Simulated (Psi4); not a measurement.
# Si2NH6 (SMILES [SiH2]N[SiH3]) at UB3LYP/6-31G(d) (spherical functions)

What is the vertical doublet–quartet gap of Si2NH6 at UB3LYP/6-31G* (spherical functions)? 

Program for the calculation: Psi4 1.11.

## Step 1: The system as given

Si2NH6 has 9 atoms, charge 0, and is taken as a doublet. SMILES: `[SiH2]N[SiH3]`. The coordinates come from a PBE0-D4/def2-TZVP relaxation. This is one conformer, not always the lowest.

Bond lengths: Si1–N2 1.730 Å, N2–Si3 1.731 Å, Si1–H4 1.491 Å, Si1–H5 1.494 Å, N2–H6 1.011 Å, Si3–H7 1.488 Å, Si3–H8 1.483 Å, Si3–H9 1.488 Å. Some angles: Si1–N2–Si3 128.1°, Si1–N2–H6 115.1°, Si3–N2–H6 116.2°, N2–Si1–H4 107.7°, N2–Si1–H5 108.7°, N2–Si3–H7 111.1°, N2–Si3–H8 107.0°, N2–Si3–H9 112.0°, H4–Si1–H5 110.7°, H7–Si3–H8 109.8°.

## Step 2: A single-point energy at UB3LYP/6-31G(d) (spherical functions)

input.dat

```
memory 2.2 GB

molecule geom {
  0 2
  Si
  N 1 1.729579
  Si 2 1.730569 1 128.06397
  H 1 1.490996 2 107.66373 3 -30.47035
  H 1 1.49446 4 110.67364 2 118.70779
  H 2 1.011092 1 115.06975 4 159.24056
  H 3 1.487678 2 111.05196 6 -62.8155
  H 3 1.483312 7 109.7886 2 118.0655
  H 3 1.488286 8 109.51032 7 -117.82574
  units angstrom
  symmetry c1
}

set globals {
  basis 6-31G*
  reference uks
  puream true
  e_convergence 1e-09
  d_convergence 1e-08
  scf_type pk
  dft_radial_points 99
  dft_spherical_points 590
  maxiter 100
}

result, w = energy("b3lyp", return_wfn=True)
oeprop(w, "MULLIKEN_CHARGES", "DIPOLE", "MAYER_INDICES", title="B3LYP")
```

Launch:

```sh
psi4 -i input.dat -o output.dat -n 1
```

output.dat:

```text
[...]
  Running in c1 symmetry.
[...]
  Nuclear repulsion =  147.533664529190872
[...]
  Multiplicity = 2
[...]
  Nalpha       = 21
  Nbeta        = 20
[...]
    Number of basis functions: 62
[...]
   @UKS iter   1:  -637.04828112564974   -2.40803e-01   1.23732e-02 DIIS/ADIIS
[...]
   @UKS iter  12:  -637.32458775865507   -8.75389e-12   7.69203e-09 DIIS
[...]
   @S^2 Observed:                7.516662126E-01
[...]
    Orbital Energies [Eh]
    ---------------------
    Alpha Occupied:
       1A    -66.129828     2A    -66.124181     3A    -14.320928
       4A     -5.290690     5A     -5.284601     6A     -3.649366
       7A     -3.648292     8A     -3.647869     9A     -3.644662
      10A     -3.642118    11A     -3.640990    12A     -0.856845
      13A     -0.554266    14A     -0.535730    15A     -0.446474
      16A     -0.387422    17A     -0.367141    18A     -0.352148
      19A     -0.340461    20A     -0.298765    21A     -0.185427
    Alpha Virtual:
      22A      0.004896    23A      0.057836    24A      0.063911
      25A      0.069371    26A      0.099934    27A      0.109052
[...]
  @UKS Final Energy:  -637.32458775865507
   => Energetics <=
    Nuclear Repulsion Energy =            147.5336645291908724
    One-Electron Energy =               -1173.9145085283175831
    Two-Electron Energy =                 430.2336826284257540
    DFT Exchange-Correlation Energy =     -41.1774263879541280
    Empirical Dispersion Energy =           0.0000000000000000
    VV10 Nonlocal Energy =                  0.0000000000000000
    Total Energy =                       -637.3245877586550705
  UHF NO Occupations:
  HONO-2 :   19  A 1.9999051
  HONO-1 :   20  A 1.9993437
[...]
 Multipole Moments:
 ------------------------------------------------------------------------------------
     Multipole            Electronic (a.u.)      Nuclear  (a.u.)        Total (a.u.)
 ------------------------------------------------------------------------------------
 L = 1.  Multiply by 2.5417464519 to convert [e a0] to [Debye]
 Dipole X            :         -1.1504162            1.1036182           -0.0467981
 Dipole Y            :          1.2632205           -0.9848027            0.2784178
 Dipole Z            :         -1.1617696            1.4950531            0.3332835
 Magnitude           :                                                    0.4367888
[...]
  Mulliken Charges: (a.u.)
   Center  Symbol    Alpha    Beta     Spin     Total
       1    SI     7.22354  6.44236  0.78118  0.33411
       2     N     3.96507  3.83038  0.13470 -0.79545
       3    SI     6.74495  6.75439 -0.00944  0.50066
       4     H     0.55437  0.51536  0.03901 -0.06972
       5     H     0.56294  0.51163  0.05131 -0.07457
       6     H     0.32395  0.33032 -0.00636  0.34573
       7     H     0.54474  0.53667  0.00807 -0.08141
       8     H     0.53758  0.53757  0.00000 -0.07515
       9     H     0.54286  0.54133  0.00153 -0.08418
   Total alpha = 21.00000, Total beta = 20.00000, Total charge = -0.00000
[...]
```

It took 14 s on 1 thread of Intel Xeon 6975P-C (Granite Rapids), shared host; peak memory 1.1 GiB.

## Step 3: The quartet: energy and gradient at UB3LYP/6-31G(d) (spherical functions)

h6nsi2.json

```json
{
  "schema_name": "qcschema_input",
  "schema_version": 1,
  "molecule": {
    "schema_name": "qcschema_molecule",
    "schema_version": 2,
    "symbols": ["Si", "N", "Si", "H", "H", "H", "H", "H", "H"],
    "geometry": [-2.2693721, 1.74856358, -1.79221626, 0.37208707, 1.18259061, 0.0476211, 1.15594547, -1.55052029, 1.66333693, -3.05474228, -0.70297812, -2.93757926, -1.59285015, 3.61580197, -3.80005026, 1.44393973, 2.71988281, 0.41989714, 3.74657101, -2.4122354, 0.99286211, -0.71469442, -3.5024184, 0.92313121, 1.08016745, -1.18618109, 4.45106091],
    "molecular_charge": 0,
    "molecular_multiplicity": 4,
    "fix_symmetry": "c1"
  },
  "driver": "gradient",
  "model": {
    "method": "b3lyp",
    "basis": "6-31G*"
  },
  "keywords": {
    "reference": "uks",
    "puream": true,
    "e_convergence": 1e-09,
    "d_convergence": 1e-08,
    "scf_type": "pk",
    "dft_radial_points": 99,
    "dft_spherical_points": 590,
    "maxiter": 100,
    "scf_properties": ["DIPOLE", "LOWDIN_CHARGES", "WIBERG_LOWDIN_INDICES"]
  }
}
```

Launch:

```sh
psi4 --qcschema h6nsi2.json -n 1 --memory 2200MB
```

stdout (excerpt; [...] marks lines left out):

```text
[...]
  Running in c1 symmetry.
[...]
  Nuclear repulsion =  147.533691585617134
[...]
  Multiplicity = 4
[...]
  Nalpha       = 22
  Nbeta        = 19
[...]
    Number of basis functions: 62
[...]
   @UKS iter   1:  -636.74941545676234    5.80635e-02   1.27359e-02 DIIS/ADIIS
[...]
   @UKS iter  15:  -637.09394079229503   -3.63798e-12   7.21115e-09 DIIS
[...]
   @S^2 Observed:                3.755818052E+00
[...]
    Orbital Energies [Eh]
    ---------------------
    Alpha Occupied:
       1A    -66.143292     2A    -66.143026     3A    -14.418516
       4A     -5.306468     5A     -5.304755     6A     -3.665789
       7A     -3.665696     8A     -3.663988     9A     -3.662966
      10A     -3.662802    11A     -3.659935    12A     -0.954560
      13A     -0.599141    14A     -0.589457    15A     -0.488703
      16A     -0.451072    17A     -0.428924    18A     -0.368253
      19A     -0.364751    20A     -0.352601    21A     -0.219133
      22A     -0.067619
    Alpha Virtual:
      23A      0.028288    24A      0.038983    25A      0.047336
[...]
  @UKS Final Energy:  -637.09394079229503
   => Energetics <=
    Nuclear Repulsion Energy =            147.5336915856171345
    One-Electron Energy =               -1172.4977644730795419
    Two-Electron Energy =                 428.9869955055143009
    DFT Exchange-Correlation Energy =     -41.1168634103468733
    Empirical Dispersion Energy =           0.0000000000000000
    VV10 Nonlocal Energy =                  0.0000000000000000
    Total Energy =                       -637.0939407922950295
  UHF NO Occupations:
  HONO-2 :   20  A 1.0000000
  HONO-1 :   21  A 1.0000000
[...]
 Multipole Moments:
[...]
  -Total Gradient:
     Atom            X                  Y                   Z
    ------   -----------------  -----------------  -----------------
       1        0.078025588809    -0.016610349035     0.056857421108
       2       -0.033007221438    -0.004446235047    -0.020475664752
       3       -0.014377965858     0.060689549348    -0.023116399883
       4       -0.001611653489    -0.001212481365    -0.002831525172
       5       -0.003062658094     0.001742149753    -0.002483381574
       6       -0.022952516803    -0.027663628735    -0.007227165289
       7       -0.002408790280    -0.002495343429     0.000180361998
       8       -0.000187853588    -0.004044878948     0.000839867124
       9       -0.000416263732    -0.005957062839    -0.001747536406
[...]
```

It took 20 s on 1 thread of Intel Xeon 6975P-C (Granite Rapids), shared host; peak memory 1.1 GiB.

## Step 4: Results

Level: UB3LYP/6-31G* (spherical functions).

| quantity | value |
| --- | --- |
| doublet: total energy | -637.32459 Eh |
| doublet: dipole moment | 1.11 D |
| doublet: HOMO energy (highest over α and β) | -5.05 eV |
| doublet: LUMO energy (lowest over α and β) | -2.15 eV |
| doublet: ⟨S²⟩ | 0.752 |
| quartet: total energy | -637.09394 Eh |
| quartet: dipole moment | 1.41 D |
| quartet: HOMO energy (highest over α and β) | -1.84 eV |
| quartet: ⟨S²⟩ | 3.756 |
| quartet: largest force on an atom | 5.037 eV/Å |
| vertical energy of the quartet above the doublet | 6.276 eV |

**Reading.** At this shape the quartet lies 6.28 eV (145 kcal/mol) above the doublet.
